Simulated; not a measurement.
We consider fluorite SrCl₂, described by PBEsol (PAW).

Settings: plane-wave cutoff 520 eV, 6×6×6 k mesh, perturbation theory, scalar-relativistic PAW data made under PBE.

Cell (measured lattice):

SrCl₂ is modelled in the cubic space group Fm-3m (No. 225), the fluorite structure, Pearson symbol cF12. Conventional cell: a = b = c = 6.974 Å, α = β = γ = 90.00°. Sr on 4a is surrounded by 8 Cl at 3.020 Å (cubic). Cl on 8c is coordinated by 4 Sr at 3.020 Å (tetrahedral). (Neighbours: up to the widest gap in distance over summed covalent radii, below 1.35, at either atom; cation-cation and far metal-metal contacts left out.)
(The calculation used a cell of 3 atoms; values per cell refer to that cell.)

Q: Estimate the high-frequency dielectric constant and dielectric constant ε0 (ions relaxed) that the calculation returns.

A: 
high-frequency dielectric constant: 2.97
dielectric constant ε0 (ions relaxed): 8.44

Note: the cell isn't this level's own, so it is under some stress, which shifts stiffness and frequencies.

The result took very roughly 2.4 core-minutes.
